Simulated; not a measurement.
Born–Oppenheimer molecular dynamics of BH$_{3}$O (5 atoms, charge 0, multiplicity 1). It starts at the highest image of a converged band. Of that band: Neighbouring images differ by up to 1.5 eV, so the band resolves the path poorly. A vibrational analysis at the climbing image gives one clearly imaginary mode, 897i cm⁻¹: a first-order saddle point.

All numbers below come from RKS PBE-D4/cc-pVDZ.

```yaml
ensemble: NVE (velocity Verlet)
time_step: 0.5 fs
steps_asked: 200
starting_velocities_drawn_for: 100 K
seed: 10246
```

First frame:

```xyz
5
Properties=species:S:1:pos:R:3
B 0.087 0.027 -0.501
O 0.684 -0.431 0.975
H 0.277 -0.044 1.798
H 1.396 0.164 0.476
H -1.146 0.002 -0.351
```

**Question.** What does the run give?

**Answer.** All steps were run.

| Item | Value |
| --- | --- |
| steps done | 200 |
| time covered | 100 fs |
| mean temperature over the second half | 256 K |
| spread of the potential energy over the second half | 5.9 meV per atom |
| mean potential energy of the second half above the start | -12.1 meV per atom |

The conserved energy stayed within 0.035 meV per atom of its start (net change 0.022 meV per atom), so the integration is sound. The kinetic energy rose, since the run started high on the potential surface and went downhill. A run of 0.1 ps of so small a system gives no equilibrium averages. The orbitals stay closed-shell, which can raise the energy where a bond breaks towards radicals; this wasn't checked here.

**Question.** What happens to the structure?

**Answer.** Between its relaxed ends the band would form O2–H4 and break B1–H4. These pairs go: O2–H4 1.05 → 0.98 Å, B1–H4 1.64 → 2.19 Å. In the last frame they stand as after the step (other bonds may differ from the relaxed reactants and products). It ends as one piece, BH3O. Pairs count as bonded within 1.25 times the sum of covalent radii (0.12 Å more for H–H). This is one draw of velocities; another would differ in detail.

**Question.** How do temperature and energy run in time?

**Answer.** 
```tsv
time (fs)	T (K)	potential energy less start (eV)	conserved less start (meV/atom)
0	100	0.000	0.00
3	68	0.013	0.03
6	47	0.020	0.01
9	28	0.028	0.02
12	42	0.023	0.02
15	58	0.016	0.01
18	66	0.013	0.02
21	96	0.002	0.02
24	164	-0.025	0.01
27	232	-0.051	0.02
30	283	-0.071	0.00
33	307	-0.080	0.01
36	334	-0.091	0.00
39	289	-0.073	0.01
42	224	-0.048	0.03
45	215	-0.045	0.01
48	203	-0.040	0.02
51	189	-0.034	0.02
54	231	-0.051	0.01
57	319	-0.085	0.02
60	398	-0.116	-0.01
63	391	-0.113	0.02
66	382	-0.109	0.01
69	330	-0.089	0.00
72	236	-0.053	0.02
75	179	-0.030	0.02
78	177	-0.030	0.02
81	208	-0.042	0.00
84	203	-0.040	0.01
87	193	-0.036	0.01
90	196	-0.037	0.03
93	254	-0.060	-0.01
96	253	-0.059	0.01
99	205	-0.041	0.01
```

Run time: 100 s on 1 thread of Arm Neoverse V2, with other jobs on the host, peak memory 0.078 GiB.
